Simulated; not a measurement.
Species: C, charge 0, triplet.

Total energies in hartree. Radicals and triplets start from unrestricted determinants; spin-orbit coupling is neglected. Cores are frozen in correlated methods. No relativity.

```csv
species,HF/aug-cc-pVTZ,CCSD(T)/aug-cc-pVTZ,HF/aug-cc-pVQZ,CCSD(T)/aug-cc-pVQZ,CCSDT(Q)/aug-cc-pVQZ
1: C (triplet),-37.69181,-37.78183,-37.69335,-37.78687,-37.78738
2: C- (quartet),-37.70845,-37.82660,-37.70995,-37.83231,-37.83329
```

Problem. Work out the electron affinity (C- (quartet) against C (triplet)) in eV: take Hartree-Fock from aug-cc-pVQZ, extrapolate the CCSD(T) correlation energy as X^-3 (X = 3, 4), and add CCSDT(Q) - CCSD(T) in aug-cc-pVQZ. 1 hartree = 27.211 eV.

Solution. 
Species 1: correlation (64·(-0.09352) - 27·(-0.09002))/37 = -0.09607; step -0.00051; E1 = -37.69335 + (-0.09607) + (-0.00051) = -37.78993
Species 2: correlation (64·(-0.12236) - 27·(-0.11815))/37 = -0.12543; step -0.00098; E2 = -37.70995 + (-0.12543) + (-0.00098) = -37.83636
+1·E1 -1·E2 = 0.04643 hartree = 1.26 eV. Measured: 1.26 eV (pymatgen's periodic table). The composite differs from it by +0.00 eV; core, relativistic and spin-orbit terms are not in it.
